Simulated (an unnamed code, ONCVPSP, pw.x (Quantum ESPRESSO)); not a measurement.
**From atom to crystal: ONCV potential for Ge**

Ge, optimised norm-conserving Vanderbilt (ONCV), made with ONCVPSP 4.0.1.1 (patched build) (LDA (Perdew-Wang 92), scalar-relativistic). Core [Ar] 3d10, reference 4s1.5 4p2.5. Waves: 4s: rc 1.85 bohr, ncon 4, nbas 8, qcut 3.3 1/bohr, 3 projectors, debl 2.4 Ha; 4p: rc 1.80 bohr, ncon 4, nbas 7, qcut 4.9 1/bohr, 2 projectors, debl 2 Ha; d scattering state at 0.15 Ha: rc 1.80 bohr, ncon 4, nbas 7, qcut 5.9 1/bohr, 1 projector. Local part: polynomial inside 1.54 bohr (lpopt 5, dvloc0 0 Ha). Core correction: none.

Atomic tests: cutoffs needed: 24 Ha and 49 Ha (the cutoffs (Ha) at which the residual kinetic energy of the hardest occupied pseudo-wave falls to 1 and 0.1 mHa per electron); ghost test: no bound ghost flagged; GHOST(+) flagged for s at 227.0 eV; largest excitation error: +37 meV (all-electron minus pseudo) for 4s2 4p0, out of 4 test configurations.

Crystal test: diamond Ge in pw.x 7.5, no spin, 8³ k-points, Fermi–Dirac smearing 0.01 Ry, cutoffs 115/460 Ry. The reference is all-electron LAPW (unnamed code) with the same functional, mesh and smearing; V0 and B0 come from Birch–Murnaghan fits to the pressures at five volumes. Errors are pseudo minus all-electron; Δ is the rms difference of the E(V) curves that follow from these fits, minima aligned, over ±6 % about the mean V0. Mesh and smearing are coarse, so the numbers serve the comparison and aren't converged zero-temperature values; the lattice is a test structure that the element need not adopt.

All-electron: a0 = 5.625 Å (V0 = 22.24 Å³/atom), B0 = 69.8 GPa.

Task: How far does the potential miss the all-electron equation of state?

Result: mean pressure error (GPa): -2.13; a0 (Å): 5.567; a0 error (%): -1.03; B0 error (%): +5.6; Δ (meV/atom): 10.6. This is a poor potential for the solid.

| V (Å³/atom) | P all-electron (GPa) | P pseudo (GPa) |
| --- | --- | --- |
| 21.111 | 4.14 | 1.66 |
| 21.666 | 1.94 | -0.35 |
| 22.222 | 0.06 | -2.06 |
| 22.778 | -1.56 | -3.52 |
| 23.333 | -2.98 | -4.79 |

Task: At the middle volume, how do free energy and pressure move when the wave cutoff is lowered (ecutrho kept at four times it)?

Result:

```tsv
cutoff (Ry)	shift of F (meV/atom)	shift of P (GPa)
52	+43.9	-0.34
69	+33.6	-0.01
92	+10.4	-0.43
```

Cost: one of the runs behind this, made with ONCVPSP, took 4.3 s on one thread of Arm Neoverse N1. Launch command: `oncvpsp.x < Ge.dat > Ge.out`. The machine was shared with other jobs, which can slow a run.
